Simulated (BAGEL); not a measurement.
**C2H2FNO (SMILES N#COCF) at HF/STO-3G (density fitting with qzvpp-jkfit)**

Aim: the energy change on altering one bond length of C2H2FNO at HF/STO-3G (density fitting with qzvpp-jkfit), from 2 runs. 

Program for the calculation: BAGEL 1.2.2.

1 further run of the same task is left out (set aside as unsound or not needed).

### 1 The system as given

The species is C2H2FNO (7 atoms), meant as a singlet with charge 0. As SMILES, `N#COCF`. The shape is that of a PBE0-D4/def2-TZVP optimisation. This is a higher conformer, about 8 kJ/mol above the lowest found by a separate search.

Bond lengths: N1–C2 1.154 Å, C2–O3 1.284 Å, O3–C4 1.436 Å, C4–F5 1.336 Å, C4–H6 1.093 Å, C4–H7 1.093 Å. Angles: N1–C2–O3 178.9°, C2–O3–C4 114.3°, O3–C4–F5 105.4°, O3–C4–H6 109.0°, O3–C4–H7 109.0°, F5–C4–H6 110.2°, F5–C4–H7 110.2°, H6–C4–H7 112.8°.

### 2 The energy at HF/STO-3G (density fitting with qzvpp-jkfit)

File hf.json:

```json
{ "bagel": [

{
  "title": "molecule",
  "basis": "sto-3g",
  "df_basis": "qzvpp-jkfit",
  "angstrom": "true",
  "geometry": [
    { "atom": "N", "xyz": [    1.845800,   -0.989600,    1.394100 ] },
    { "atom": "C", "xyz": [    1.086400,   -0.857300,    0.535600 ] },
    { "atom": "O", "xyz": [    0.249300,   -0.730400,   -0.430000 ] },
    { "atom": "C", "xyz": [   -0.589600,    0.431400,   -0.337100 ] },
    { "atom": "F", "xyz": [   -1.373100,    0.390700,   -1.418800 ] },
    { "atom": "H", "xyz": [   -1.195200,    0.361300,    0.569800 ] },
    { "atom": "H", "xyz": [    0.037700,    1.326000,   -0.359300 ] }
  ]
},
{
  "title": "hf"
},
{
  "title": "print",
  "file": "orbitals.molden",
  "orbitals": "true"
}

]}
```

On the command line:

```bash
$ BAGEL_NUM_THREADS=1 BAGEL hf.json > hf.out
```

Output:

```text
* using 1 threads per process

  ===============================================================
  ===============================================================

  *** Geometry ***

  { "atom" : "N", "xyz" : [      3.488056,     -1.870073,      2.634467 ] },
  { "atom" : "C", "xyz" : [      2.052998,     -1.620062,      1.012137 ] },
  { "atom" : "O", "xyz" : [      0.471109,     -1.380256,     -0.812582 ] },
  { "atom" : "C", "xyz" : [     -1.114183,      0.815228,     -0.637027 ] },
  { "atom" : "F", "xyz" : [     -2.594783,      0.738316,     -2.681143 ] },
  { "atom" : "H", "xyz" : [     -2.258601,      0.682758,      1.076766 ] },
  { "atom" : "H", "xyz" : [      0.071243,      2.505777,     -0.678979 ] },

  Number of auxiliary basis functions:      417

  Since a DF basis is specified, we compute 2- and 3-index integrals:
    o Being stored without compression. Storage requirement is 0.002 GB

  Number of basis functions:       27
  Number of electrons      :       38

    * METHOD: MOLECULE                             0.12

  *** RHF ***

  === Nuclear Repulsion ===
   158.0479698843

      * DIIS with orbital gradients will be used.

  === RHF iteration (sto-3g) ===
      0       -301.30086628          0.03498940           0.01
      1       -301.40721535          0.02869755           0.01
      2       -301.53577739          0.00342680           0.01
      3       -301.53872199          0.00095813           0.01
      4       -301.53921375          0.00020351           0.01
      5       -301.53923586          0.00006879           0.01
      6       -301.53923861          0.00003341           0.01
      7       -301.53923932          0.00001586           0.01
      8       -301.53923953          0.00000513           0.01
      9       -301.53923954          0.00000230           0.01
     10       -301.53923954          0.00000067           0.01
     11       -301.53923954          0.00000021           0.01
     12       -301.53923954          0.00000006           0.01
     13       -301.53923954          0.00000003           0.01
     14       -301.53923954          0.00000001           0.01
     15       -301.53923954          0.00000001           0.01
    * SCF iteration converged.

    * Permanent dipole moment:
           (    0.750863,    -0.712233,     0.248662) a.u.

    * METHOD: HF                                   0.26

    * METHOD: PRINT                                0.00

  ===============================================================
```

Wall time 0.52 s (1 thread of Arm Neoverse V1, shared host); peak memory 0.081 GiB.

### 3 The distorted shape at the same level

File job.json:

```json
{ "bagel" : [

{
  "title" : "molecule",
  "basis" : "sto-3g",
  "df_basis" : "qzvpp-jkfit",
  "angstrom" : true,
  "geometry" : [
    { "atom" : "N", "xyz" : [    1.751688,   -1.123814,    1.397431 ] },
    { "atom" : "C", "xyz" : [    0.992288,   -0.991514,    0.538931 ] },
    { "atom" : "O", "xyz" : [    0.155188,   -0.864614,   -0.426669 ] },
    { "atom" : "C", "xyz" : [   -0.683712,    0.297186,   -0.333769 ] },
    { "atom" : "F", "xyz" : [   -1.467212,    0.256486,   -1.415469 ] },
    { "atom" : "H", "xyz" : [   -1.289312,    0.227086,    0.573131 ] },
    { "atom" : "H", "xyz" : [    0.037700,    1.326000,   -0.359300 ] }
  ]
},
{
  "title" : "hf"
},
{
  "title" : "print",
  "file" : "orbitals.molden",
  "orbitals" : true
}

]}
```

On the command line:

```bash
$ BAGEL_NUM_THREADS=1 BAGEL job.json > job.out
```

Output:

```text
* using 1 threads per process

  ===============================================================
  ===============================================================

  *** Geometry ***

  { "atom" : "N", "xyz" : [      3.310211,     -2.123701,      2.640762 ] },
  { "atom" : "C", "xyz" : [      1.875153,     -1.873690,      1.018432 ] },
  { "atom" : "O", "xyz" : [      0.293263,     -1.633884,     -0.806288 ] },
  { "atom" : "C", "xyz" : [     -1.292028,      0.561600,     -0.630732 ] },
  { "atom" : "F", "xyz" : [     -2.772629,      0.484688,     -2.674849 ] },
  { "atom" : "H", "xyz" : [     -2.436447,      0.429130,      1.083061 ] },
  { "atom" : "H", "xyz" : [      0.071243,      2.505777,     -0.678979 ] },

  Number of auxiliary basis functions:      417

  Since a DF basis is specified, we compute 2- and 3-index integrals:
    o Being stored without compression. Storage requirement is 0.002 GB

  Number of basis functions:       27
  Number of electrons      :       38

    * METHOD: MOLECULE                             0.12

  *** RHF ***

  === Nuclear Repulsion ===
   157.3331122706

      * DIIS with orbital gradients will be used.

  === RHF iteration (sto-3g) ===
      0       -301.28353207          0.03539291           0.01
      1       -301.39026182          0.02902793           0.01
      2       -301.52178382          0.00350329           0.01
      3       -301.52478315          0.00099043           0.01
      4       -301.52530323          0.00020195           0.01
      5       -301.52532526          0.00006533           0.01
      6       -301.52532780          0.00003185           0.01
      7       -301.52532849          0.00001357           0.01
      8       -301.52532864          0.00000398           0.01
      9       -301.52532865          0.00000190           0.01
     10       -301.52532865          0.00000065           0.01
     11       -301.52532865          0.00000020           0.01
     12       -301.52532865          0.00000007           0.01
     13       -301.52532865          0.00000003           0.01
     14       -301.52532865          0.00000002           0.01
     15       -301.52532865          0.00000001           0.01
    * SCF iteration converged.

    * Permanent dipole moment:
           (    0.752154,    -0.701012,     0.250769) a.u.

    * METHOD: HF                                   0.28

    * METHOD: PRINT                                0.00

  ===============================================================
```

Wall time 0.54 s (1 thread of Arm Neoverse V1, shared host); peak memory 0.081 GiB.

### 4 What came out

At HF/STO-3G (density fitting with qzvpp-jkfit):

```
                                                         quantity          value
                                        first shape: total energy  -301.53924 Eh
                                       first shape: dipole moment         2.71 D
                                         first shape: HOMO energy       -9.87 eV
                                         first shape: LUMO energy        9.49 eV
                                       first shape: HOMO–LUMO gap       19.37 eV
                                    distorted shape: total energy  -301.52533 Eh
                                   distorted shape: dipole moment         2.69 D
                                     distorted shape: HOMO energy       -9.84 eV
                                     distorted shape: LUMO energy        9.51 eV
                                   distorted shape: HOMO–LUMO gap       19.34 eV
energy change with the C4–H7 bond stretched from 1.093 to 1.257 Å       0.379 eV
```

**Reading.** With the C4–H7 bond stretched from 1.093 to 1.257 Å the energy rises by 0.38 eV (8.7 kcal/mol). The first shape isn't relaxed at this level, so the change isn't measured from a minimum. The minimal basis adds a large error of its own.
